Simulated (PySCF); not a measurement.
An unknown is described by computed data only.

Formula: C7H7F.

| Item | Value |
| --- | --- |
| UV, first state | lowest singlet excitation: 6.61 eV (187 nm, f = 0.000) [TDDFT wB97X-D/def2-SVPD] |
| 13C NMR | chemical shifts (computed TMS as zero) by class: 163.1 (1 C), 119.3 (1 C), 85.3 (1 C), 79.4 (1 C), 45.1 (1 C), 39.2 (1 C), 21.0 (1 C) ppm [GIAO PBE0/pcSseg-1] |
| Polarisability | 77.7 au [wB97X-D/def2-SVPD] |
| Triplet | lowest triplet excitation (Tamm–Dancoff): 4.63 eV [TDA wB97X-D/def2-SVPD] |
| Rotational structure | rotational constants A, B, C: 2.396, 1.988, 1.208 GHz [GFN2-xTB] |
| UV, strongest line | among the 8 lowest singlet transitions: S4 at 7.26 eV (171 nm, f = 0.149) [TDDFT wB97X-D/def2-SVPD] |
| Dipole | 1.94 D [wB97X-D/def2-SVPD] |

Gas-phase values; electronic properties from PySCF, density fitting. Levels stand in brackets. Geometry: GFN2-xTB; no solvent, vibrations or thermal averaging. NMR classes are plain means over equivalent atoms (diastereotopic ones count apart unless rotation or inversion swaps them), as if these changed places fast.

Question: Give a SMILES that accounts for the data.

Answer: Numbering: `[CH:1]#[C:2][C@@H:3]1[C:4]([F:5])=[CH:6][C@H:7]1[CH3:8]`. Its formula, C7H7F, gives 4 degrees of unsaturation: 1 ring and 3 π bonds in the structure found. 7 carbons fall into 7 classes; from least to most shielded: vinylic C–F carbon [C4] (163.1 ppm), alkene CH carbon [C6] (119.3 ppm), alkyne carbon [C2] (85.3 ppm), terminal alkyne carbon [C1] (79.4 ppm), allylic carbon [C3] (45.1 ppm), allylic carbon [C7] (39.2 ppm), methyl carbon [C8] (21.0 ppm). The optimised geometry has point group C1 and is an asymmetric top. Structure: `C#C[C@@H]1C(F)=C[C@H]1C`. Computed isomers that give other values at the same levels: `FCc1ccccc1` (rotational constant A: 5.018 GHz; this holds for the one conformer computed); `Cc1ccccc1F` (rotational constant A: 3.266 GHz; this holds for the one conformer computed); `Cc1ccc(F)cc1` (rotational constant A: 5.566 GHz; this holds for the one conformer computed). The assignments are read from this structure; whether some other isomer fits the data as well wasn't checked. The mirror image fits equally.

Time and hardware: 5 timed runs behind this (inputs of 15 atoms) needed 30 to 96 s of wall time each (median 50 s), on one thread of Arm Neoverse N1 (where recorded). For example: PBE0/pcSseg-1 NMR shielding, 50 s; TDDFT wB97X-D/def2-SVPD, 96 s. The times give a sense of scale, and aren't a controlled comparison. Some hosts were shared with other jobs, which can slow a run.
